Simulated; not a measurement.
Cubic ReO3 was calculated with RPBE (PAW).

Numerical settings: plane-wave cutoff 520 eV, 14×14×14 k mesh, Fermi–Dirac smearing 0.05 eV, no spin polarisation, scalar-relativistic PAW data made under PBE.

Cell (relaxed at this level):

```xyz
4
Lattice="3.7934 0.0000 0.0000 0.0000 3.7934 0.0000 0.0000 0.0000 3.7934" Properties=species:S:1:pos:R:3 pbc="T T T"
Re     0.0000     0.0000     0.0000
O      1.8967     0.0000     0.0000
O      0.0000     1.8967     0.0000
O      0.0000     0.0000     1.8967
```

Problem. Predict the bulk modulus B0 and pressure derivative B′ of the bulk modulus.

Solution. 
- bulk modulus B0 = 230 GPa
- pressure derivative B′ of the bulk modulus = 4.7

The run finds no gap.

Spin–orbit coupling is not included.

Computed values are for the static lattice.

Computing time: very roughly 70 core-seconds.
